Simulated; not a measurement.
The same path of CH4BO (7 atoms, charge 0, multiplicity 2) was run 3 times with different band settings. Lost on the way: C2–H6. Made: B1–H6.

Theory: UKS B3LYP-D4/STO-3G.

Relaxed end points:

```xyz
7
Properties=species:S:1:pos:R:3
B -1.355 -0.278 -0.399
C 0.113 0.076 0.030
O 0.936 -1.117 0.327
H -2.154 0.546 -0.668
H 0.569 0.695 -0.785
H 0.056 0.764 0.913
H 1.836 -0.686 0.582
```

```xyz
7
Properties=species:S:1:pos:R:3
B -1.078 0.332 0.148
C 0.309 -0.037 -0.271
O 1.199 -0.579 0.659
H -1.808 0.785 -0.645
H 0.725 0.079 -1.291
H -1.423 0.170 1.254
H 2.075 -0.749 0.146
```

Common settings: spring 5.0 eV/Å²; optimiser quadratic models (default); start path through a guess of the saddle point; force threshold 0.03 eV/Å; end points relaxed.

| run | movable images | climbing image | iteration limit |
| --- | --- | --- | --- |
| 1 | 5 | yes | 60 |
| 2 | 5 | yes | 10 |
| 3 | 6 | no | 60 |

Question: What does each run give, and how far can it be trusted?

Answer: Run 1: converged after 9 iterations, highest image 0.690 eV above the first end. Neighbouring images differ by up to 1.2 eV, so the band resolves the path poorly. A vibrational analysis at the climbing image gives one clearly imaginary mode, 922i cm⁻¹: a first-order saddle point.
Run 2: converged after 9 iterations, highest image 0.690 eV above the first end. Neighbouring images differ by up to 1.2 eV, so the band resolves the path poorly. Another band between the same ends (5 images) ends at a top of the same energy, where a vibrational analysis finds 1 clearly imaginary mode.
Run 3: converged after 9 iterations, highest image 0.629 eV above the first end. Neighbouring images differ by up to 1.3 eV, so the band resolves the path poorly. No image climbed, so the highest image needn't sit at the top of the path.
Limits of this set-up: minimal basis.

Wall time of the runs: B3LYP-D4/STO-3G relaxation (2 runs, 7 atoms), 5.2 to 5.9 s each; B3LYP-D4/STO-3G vibrational analysis, 16 s; B3LYP-D4/STO-3G path search (3 runs, 7 atoms), 27 to 33 s each. They ran on one thread of Intel Xeon 6975P-C (Granite Rapids). Launch command: `dft run input.yaml --threads 1 --pin off --max-ram 2048MiB --backend cpu --events-out ev --progress --plain --runs-dir out`. Each time covers all that its run computed. The hosts were shared, so the times are rough. The program was a development build.
